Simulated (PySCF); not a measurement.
**HS (SMILES [SH]): U-r2SCAN/6-31G(d) (spherical functions)**

What is the energy change on altering one bond length of HS at U-r2SCAN/6-31G* (spherical functions)? 

The results are computed with PySCF 2.14.0.

11 further runs of the same task are left out: 11 set aside as unsound or not needed.

### 1 Starting point

HS has 2 atoms, charge 0, and is taken as a doublet. As SMILES, `[SH]`. Geometry: relaxed at GFN2-xTB.

Bond lengths: S1–H2 1.330 Å.

### 2 The energy at U-r2SCAN/6-31G(d) (spherical functions)

input.xyz reads:

```xyz
2

S      0.568010    -0.185670     0.292090
H     -0.568010     0.185670    -0.292090
```

run.py reads:

```python
from pyscf import gto, dft

mol = gto.M(
    atom='input.xyz',
    spin=1,
    basis='6-31g*',
    verbose=3,
    max_memory=1860,
    charge=0,
)

ks = dft.UKS(mol)
ks.xc = 'r2scan'
ks.conv_tol = 1e-10
ks.grids.level = 5
ks.kernel()
if not ks.converged:
    ks = ks.newton().run(ks.mo_coeff, ks.mo_occ)

etot = ks.e_tot
print('Final energy', etot)
```

Started as:

```console
$ OMP_NUM_THREADS=1 python run.py
```

Output:

```text
WARN: HOMO -0.278038778944466 >= LUMO -0.278038778944467

converged SCF energy = -398.687879686774  <S^2> = 0.754293  2S+1 = 2.0042884
Final energy -398.68787968677367
```

Run time: 2.8 s. Hardware: 1 thread of Arm Neoverse V1, shared host; peak memory 0.19 GiB.

### 3 The distorted shape, same level

start.xyz reads:

```xyz
2

S      1.136061    -0.371353     0.584201
H     -0.568010     0.185670    -0.292090
```

input.py reads:

```python
from pyscf import gto, dft

mol = gto.M(
    atom='start.xyz',
    basis='6-31g*',
    max_memory=1860,
    verbose=3,
    spin=1,
)

myscf = dft.UKS(mol, xc='r2scan')
myscf.conv_tol = 1e-10
myscf.grids.level = 5
myscf.kernel()
if not myscf.converged:
    myscf = myscf.newton().run(myscf.mo_coeff, myscf.mo_occ)

e_final = myscf.e_tot
print(f'total energy: {e_final:.8f} hartree')
```

Started as:

```console
$ OMP_NUM_THREADS=1 python input.py
```

Output:

```text
WARN: HOMO -0.26800126625967 >= LUMO -0.268001266259672

converged SCF energy = -398.614331988034  <S^2> = 0.79762013  2S+1 = 2.0470663
total energy: -398.61433199 hartree
```

It took 3.6 s on 1 thread of Arm Neoverse V1, shared host; peak memory 0.19 GiB.

### 4 What came out

At U-r2SCAN/6-31G* (spherical functions):

| quantity | value |
| --- | --- |
| first shape: total energy | -398.68788 Eh |
| first shape: dipole moment | 1.15 D |
| first shape: HOMO energy (highest over α and β) | -6.30 eV |
| first shape: LUMO energy (lowest over α and β) | -5.24 eV |
| first shape: ⟨S²⟩ | 0.754 |
| distorted shape: total energy | -398.61433 Eh |
| distorted shape: dipole moment | 0.82 D |
| distorted shape: HOMO energy (highest over α and β) | -6.26 eV |
| distorted shape: LUMO energy (lowest over α and β) | -5.21 eV |
| distorted shape: ⟨S²⟩ | 0.798 |
| energy change with the S1–H2 bond stretched from 1.330 to 1.995 Å | 2.001 eV |

**Reading.** With the S1–H2 bond stretched from 1.330 to 1.995 Å the energy rises by 2.00 eV (193 kJ/mol). The first shape isn't relaxed at this level, so the change isn't measured from a minimum.
